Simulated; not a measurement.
**Ligand exchange: MgH(CH3) + C3H8S2 → MgH(SH) + C4H10S**

Species: MgH(CH3), singlet; C3H8S2 (1,3-propanedithiol) `SCCCS`, singlet; MgH(SH), singlet; C4H10S (1-butanethiol) `CCCCS`, singlet. The partners trade CH3 for SH: Mg–CH3 and C–SH bonds give way to Mg–SH and C–CH3.

Shapes, held fixed at every level: PBE0-D4/def2-TZVP. Flexible molecules stand in one conformer, not always the lowest. Programs: an electronic-structure code. The zero-point and thermal change to 298 K, harmonic and unscaled (PBE0-D4/def2-TZVP), is +7.1 kJ/mol.

Task: Estimate ΔH(298 K) of this reaction.

Result: The highest level, CCSD(T)/def2-TZVPP, gives ΔH(298 K) = -150.3 kJ/mol; the levels span -183.5 to -141.9. The column of differences is taken from that level and isn't an error. No measured value is set beside it here. Correlated rows may include outer-core shells of Mg, which these sets cover unevenly.

```
              level                    kind  ΔH(298 K) (kJ/mol)  less CCSD(T)/def2-TZVPP
        HF/def2-SVP            Hartree–Fock              -183.5                    -33.2
      HF/def2-TZVPP            Hartree–Fock              -172.0                    -21.7
  PBE-D4/def2-TZVPP                     GGA              -141.9                     +8.4
BHLYP-D4/def2-TZVPP           global hybrid              -156.4                     -6.1
 PBE0-D4/def2-TZVPP           global hybrid              -149.9                     +0.4
 wB97X-V/def2-TZVPP  range-separated hybrid              -151.1                     -0.8
      CCSD/def2-SVP   coupled cluster or CI              -168.7                    -18.4
 CCSD(T)/def2-TZVPP   coupled cluster or CI              -150.3                      0.0
```

Time and hardware: 28 timed runs behind this (inputs of 4 to 15 atoms) took 0.3 s to 18 min of wall time each (median 2.7 s), on 2 to 4 threads of Arm Neoverse V1 or Intel Xeon 6975P-C (where recorded). Of these: PBE-D4/def2-TZVPP single point (4 runs), 0.55 to 3.8 s each; PBE0-D4/def2-TZVP vibrational analysis (4 runs), 11 s to 4.7 min each. Each time covers all that its run computed. Some hosts were shared, so the times are rough. The program was a development build.
